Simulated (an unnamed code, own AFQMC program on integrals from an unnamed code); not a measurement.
# BSiH+ (doublet): quantum Monte Carlo beside coupled cluster, 6-31G, part 2 of 2

unnamed code, Gaussian basis, and an in-house AFQMC program on its integrals; all values are calculated; 6-31G, frozen cores. The steps go on from the part before.

## 15. Phaseless AFQMC, CISD trial on UHF

It reads the integrals that the CCSD(T) run on this determinant wrote.

The run is started by

```console
afqmc ham --method phaseless --trial cisd --walkers 170 --populations 1 --least-time 40 --time-step 0.005 --steps-per-block 50 --equilibration-blocks 28 --max-blocks 300 --target-error 0.00032 --factor-cut 1e-05 --start spin_pure --seed 335 --release-times 0.24,0.51,0.99,1.62,2.4 --release-step 0.03 --release-every 4 --taylor-order 6
```

Output:

```text
orbitals 18  electrons 4 3  factors 106 of 298
reference energy -313.74596549 Eh
CCSD correlation -0.08621682 Eh in 21 cycles, weight of the determinant in the CISD state 0.8134
energy of the start -313.824008 Eh
 block  time / (1/Eh)  mean weight  energy / Eh
     1     0.250  0.9996  -313.826223
     2     0.500  0.9994  -313.828505
     3     0.750  1.0000  -313.829535
     4     1.000  1.0000  -313.830967
     5     1.250  1.0000  -313.831732
     6     1.500  1.0003  -313.831372
     7     1.750  1.0002  -313.832662
     8     2.000  0.9993  -313.833835
     9     2.250  1.0004  -313.835206
    10     2.500  1.0001  -313.833713
    13     3.250  1.0003  -313.834148
    17     4.250  1.0004  -313.837213
    21     5.250  1.0006  -313.834196
    25     6.250  1.0000  -313.833937
    29     7.250  1.0010  -313.835764
    33     8.250  1.0003  -313.834292
    37     9.250  1.0003  -313.835100
    41    10.250  1.0003  -313.834635
    45    11.250  1.0005  -313.835459
    49    12.250  1.0001  -313.834787
    53    13.250  0.9998  -313.834517
    57    14.250  0.9995  -313.834954
    61    15.250  1.0001  -313.835590
    65    16.250  1.0006  -313.834673
    69    17.250  1.0003  -313.835794
    73    18.250  0.9997  -313.834555
    77    19.250  1.0000  -313.835127
    81    20.250  1.0005  -313.835397
    85    21.250  0.9970  -313.833082
    89    22.250  1.0001  -313.835870
    93    23.250  1.0010  -313.835326
    97    24.250  1.0000  -313.833513
   101    25.250  1.0001  -313.834523
   105    26.250  0.9993  -313.835692
   109    27.250  1.0002  -313.835090
   113    28.250  1.0000  -313.833438
   117    29.250  0.9991  -313.833163
   121    30.250  1.0000  -313.834052
   125    31.250  1.0002  -313.835035
   129    32.250  1.0006  -313.834138
   133    33.250  1.0002  -313.832649
   137    34.250  1.0001  -313.834224
   141    35.250  0.9999  -313.834605
   145    36.250  1.0003  -313.837374
   149    37.250  0.9999  -313.834357
   153    38.250  1.0005  -313.835242
   157    39.250  1.0000  -313.834208
   161    40.250  1.0008  -313.834756
   165    41.250  1.0006  -313.835325
   169    42.250  1.0008  -313.833218
   173    43.250  0.9996  -313.835925
   177    44.250  0.9995  -313.840724
   181    45.250  1.0001  -313.832774
   185    46.250  0.9994  -313.836587
blocks merged  error / Eh  count
     1  0.000115  160
     2  0.000146  80
     4  0.000169  40
     8  0.000208  20
    16  0.000209  10
released: time / (1/Eh)  energy / Eh  error  mean overlap
  0.24  -313.834774  0.000301  1.0043
  0.51  -313.834911  0.000265  1.0026
  0.99  -313.834949  0.000247  1.0019
  1.62  -313.834973  0.000229  1.0067
  2.40  -313.835288  0.000278  1.0043
energy -313.834856 +/- 0.000208 Eh
```

Energy -8539.8815 ± 0.0057 eV. Caveats: constraint bias not in the error.

## 16. Phaseless AFQMC, single-determinant trial on UHF

It reads the integrals that the CCSD(T) run on this determinant wrote.

The run is started by

```console
afqmc ham --method phaseless --trial hf --walkers 340 --populations 1 --least-time 40 --time-step 0.005 --steps-per-block 20 --equilibration-blocks 112 --max-blocks 600 --target-error 0.0009600000000000001 --factor-cut 1e-05 --start spin_pure --seed 9986 --taylor-order 6
```

Output:

```text
orbitals 18  electrons 4 3  factors 106 of 298
reference energy -313.74596549 Eh
CCSD correlation -0.08621682 Eh in 21 cycles, weight of the determinant in the CISD state 0.8134
energy of the start -313.749039 Eh
 block  time / (1/Eh)  mean weight  energy / Eh
     1     0.100  1.0003  -313.758735
     2     0.200  1.0002  -313.768028
     3     0.300  1.0006  -313.776685
     4     0.400  1.0003  -313.784225
     5     0.500  1.0003  -313.789721
     6     0.600  1.0005  -313.796493
     7     0.700  0.9997  -313.800866
     8     0.800  1.0005  -313.804633
     9     0.900  0.9999  -313.808105
    10     1.000  1.0002  -313.810905
    13     1.300  1.0003  -313.812017
    25     2.500  1.0002  -313.830888
    37     3.700  0.9995  -313.828266
    49     4.900  1.0004  -313.830964
    61     6.100  1.0004  -313.828914
    73     7.300  0.9990  -313.839161
    85     8.500  1.0002  -313.832419
    97     9.700  1.0005  -313.842422
   109    10.900  1.0000  -313.835384
   121    12.100  1.0005  -313.830876
   133    13.300  1.0002  -313.831400
   145    14.500  1.0005  -313.837389
   157    15.700  1.0000  -313.830165
   169    16.900  1.0007  -313.833115
   181    18.100  1.0001  -313.825411
   193    19.300  0.9991  -313.834121
   205    20.500  0.9996  -313.836206
   217    21.700  1.0003  -313.825026
   229    22.900  1.0004  -313.829833
   241    24.100  1.0002  -313.832519
   253    25.300  1.0003  -313.833392
   265    26.500  1.0015  -313.827992
   277    27.700  0.9999  -313.832265
   289    28.900  1.0003  -313.833120
   301    30.100  0.9999  -313.841051
   313    31.300  0.9990  -313.824683
   325    32.500  0.9998  -313.828020
   337    33.700  1.0005  -313.827470
   349    34.900  0.9995  -313.830047
   361    36.100  0.9998  -313.836090
   373    37.300  0.9999  -313.824262
   385    38.500  0.9999  -313.827171
   397    39.700  1.0000  -313.827312
   409    40.900  0.9992  -313.827153
   421    42.100  0.9997  -313.826386
   433    43.300  0.9999  -313.826431
   445    44.500  0.9995  -313.824554
   457    45.700  0.9963  -313.830967
   469    46.900  0.9998  -313.820727
   481    48.100  1.0003  -313.821073
   493    49.300  0.9996  -313.824780
   505    50.500  1.0003  -313.829863
blocks merged  error / Eh  count
     1  0.000274  400
     2  0.000359  200
     4  0.000484  100
     8  0.000625  50
    16  0.000787  25
    32  0.000926  12
energy -313.830509 +/- 0.000787 Eh
```

Energy -8539.7632 ± 0.0214 eV. The run doesn't count as converged. Caveats: constraint bias not in the error; error not settled; halves of the run differ.

## 17. Free-projection AFQMC, CISD trial on UHF

It reads the integrals that the CCSD(T) run on this determinant wrote.

The run is started by

```console
afqmc ham --method free --trial cisd --walkers 170 --time-step 0.03 --max-blocks 80 --target-error 0.00032 --factor-cut 1e-05 --seed 1948 --times 0,0.3,0.6,1.2,1.8,2.4,3.6,4.8,6 --taylor-order 8
```

Output:

```text
orbitals 18  electrons 4 3  factors 106 of 298
reference energy -313.74596549 Eh
CCSD correlation -0.08621682 Eh in 21 cycles, weight of the determinant in the CISD state 0.8134
repeat  energy at the last time / Eh  error
    10  -313.836216  0.000474
    20  -313.836040  0.000370
    30  -313.835714  0.000310
time / (1/Eh)  energy / Eh  error  mean overlap
  0.00  -313.832275  0.000089  1.2306
  0.30  -313.833242  0.000128  1.2342
  0.60  -313.834016  0.000123  1.2317
  1.20  -313.834602  0.000131  1.2306
  1.80  -313.834780  0.000135  1.2339
  2.40  -313.835042  0.000134  1.2407
  3.60  -313.835269  0.000227  1.2457
  4.80  -313.835116  0.000288  1.2292
  6.00  -313.835707  0.000300  1.2162
energy -313.835707 +/- 0.000300 Eh
```

Energy -8539.9046 ± 0.0082 eV. Caveats: remainder of the start not in the error; start is not spin pure.

## 18. Phaseless AFQMC, CISD trial on UHF (settings varied)

It reads the integrals that the CCSD(T) run on this determinant wrote.

The run is started by

```console
afqmc ham --method phaseless --trial cisd --walkers 10 --populations 1 --least-time 40 --time-step 0.0025 --steps-per-block 5 --equilibration-blocks 800 --max-blocks 3200 --target-error 0.00064 --factor-cut 1e-06 --start spin_pure --seed 1758 --taylor-order 6
```

Output:

```text
orbitals 18  electrons 4 3  factors 123 of 298
reference energy -313.74596549 Eh
CCSD correlation -0.08621693 Eh in 21 cycles, weight of the determinant in the CISD state 0.8134
energy of the start -313.824008 Eh
 block  time / (1/Eh)  mean weight  energy / Eh
     1     0.013  0.9989  -313.824119
     2     0.025  1.0014  -313.824232
     3     0.037  0.9995  -313.824290
     4     0.050  1.0009  -313.824505
     5     0.062  0.9985  -313.825062
     6     0.075  0.9999  -313.825214
     7     0.088  0.9984  -313.825267
     8     0.100  1.0009  -313.825466
     9     0.112  1.0002  -313.825488
    10     0.125  1.0007  -313.825314
   101     1.262  0.9989  -313.832293
   201     2.513  1.0010  -313.831172
   301     3.763  1.0018  -313.832716
   401     5.012  0.9996  -313.830368
   501     6.262  1.0009  -313.832688
   601     7.512  0.9988  -313.835377
   701     8.762  1.0008  -313.830936
   801    10.012  1.0004  -313.831184
   901    11.262  0.9994  -313.833918
  1001    12.512  1.0005  -313.831672
  1101    13.762  0.9994  -313.831132
  1201    15.012  0.9999  -313.829985
  1301    16.262  0.9997  -313.860660
  1401    17.512  1.0006  -313.840101
  1501    18.762  1.0003  -313.841203
  1601    20.013  0.9989  -313.832520
  1701    21.263  0.9993  -313.831571
  1801    22.513  0.9991  -313.839902
  1901    23.763  1.0001  -313.835670
  2001    25.013  1.0005  -313.840005
  2101    26.263  0.9992  -313.836074
  2201    27.513  0.9987  -313.845438
  2301    28.763  1.0000  -313.839527
  2401    30.013  0.9991  -313.826795
  2501    31.263  0.9978  -313.832873
  2601    32.513  1.0002  -313.834017
  2701    33.763  1.0008  -313.837248
  2801    35.013  0.9992  -313.833143
  2901    36.263  1.0002  -313.833039
  3001    37.513  1.0009  -313.835696
  3101    38.763  0.9994  -313.863971
  3201    40.012  0.9995  -313.835224
  3301    41.262  0.9991  -313.832758
  3401    42.512  1.0006  -313.831743
  3501    43.762  0.9999  -313.835771
  3601    45.012  1.0000  -313.835502
  3701    46.262  0.9986  -313.839194
  3801    47.512  1.0016  -313.842655
  3901    48.762  1.0006  -313.837669
blocks merged  error / Eh  count
     1  0.000142  3200
     2  0.000198  1600
     4  0.000278  800
     8  0.000389  400
    16  0.000530  200
    32  0.000710  100
    64  0.000940  50
   128  0.001043  25
   256  0.001291  12
energy -313.836201 +/- 0.001043 Eh
```

Energy -8539.9181 ± 0.0284 eV. Caveats: constraint bias not in the error; error above the target. The error still grows with block length (0.0256 to 0.0351 eV), so the bar may be too small.

## 19. Free-projection AFQMC, CISD trial on UHF (settings varied)

It reads the integrals that the CCSD(T) run on this determinant wrote.

The run is started by

```console
afqmc ham --method free --trial cisd --walkers 20 --time-step 0.05 --max-blocks 60 --target-error 0.00064 --factor-cut 0.001 --seed 5245 --times 0.0,0.4,0.8,1.6,2.4 --taylor-order 10
```

Output:

```text
orbitals 18  electrons 4 3  factors 79 of 298
reference energy -313.74596549 Eh
CCSD correlation -0.08622908 Eh in 21 cycles, weight of the determinant in the CISD state 0.8132
repeat  energy at the last time / Eh  error
    10  -313.834748  0.001078
    20  -313.834813  0.000611
    30  -313.834570  0.000436
time / (1/Eh)  energy / Eh  error  mean overlap
  0.00  -313.832276  0.000271  1.2327
  0.40  -313.833433  0.000312  1.2317
  0.80  -313.833672  0.000298  1.2332
  1.60  -313.834383  0.000548  1.2506
  2.40  -313.834668  0.000436  1.2833
energy -313.834668 +/- 0.000436 Eh
```

Energy -8539.8764 ± 0.0119 eV. Caveats: remainder of the start not in the error; start is not spin pure.

## 20. All levels side by side

The full CI on restricted orbitals is not used as the yardstick for these unrestricted rows.

On the UHF determinant, counted from CCSDTQ (a yardstick, not exact):

```csv
level,energy (eV),from CCSDTQ (meV),statistical error (meV)
HF,-8537.4627,+2426.8,
MP2,-8539.0478,+841.7,
CCSD,-8539.8087,+80.8,
CCSD(T),-8539.8599,+29.6,
CCSDT(Q),-8539.8883,+1.2,
CCSDTQ,-8539.8895,0.0,
"Phaseless AFQMC, CISD trial, step 0.005, 170 walkers",-8539.8815,+8.0,5.7
"Free-projection AFQMC, CISD trial, step 0.03, 170 walkers",-8539.9046,-15.2,8.2
"Phaseless AFQMC, CISD trial, step 0.0025, 10 walkers",-8539.9181,-28.6,28.4
"Free-projection AFQMC, CISD trial, step 0.05, 20 walkers",-8539.8764,+13.1,11.9
```

The functionals' totals stand on their own zeros and serve differences with other points: PBE -8551.098 eV; r2SCAN -8554.941 eV; PBE0 -8551.950 eV; B3LYP -8557.084 eV; wB97M-V -8555.643 eV; B2PLYP -8551.742 eV.

## 21. Summary of results

What follows sums up all 2 parts.

```
                                            quantity            value
                          CCSD(T) on UHF from CCSDTQ        +29.6 meV
      Phaseless AFQMC, CISD trial on UHF from CCSDTQ   +8.0 ± 5.7 meV
Free-projection AFQMC, CISD trial on UHF from CCSDTQ  -15.2 ± 8.2 meV
```

What this shows: On UHF the phaseless walk with the CISD trial lies +8.0 meV from CCSDTQ, within three error bars. Free projection has no constraint; at the last time it gives -15.2 ± 8.2 meV, and from a start that isn't spin pure other spins can mix in. Error bars are statistical and leave out the constraint, the time step and what remains of the start.
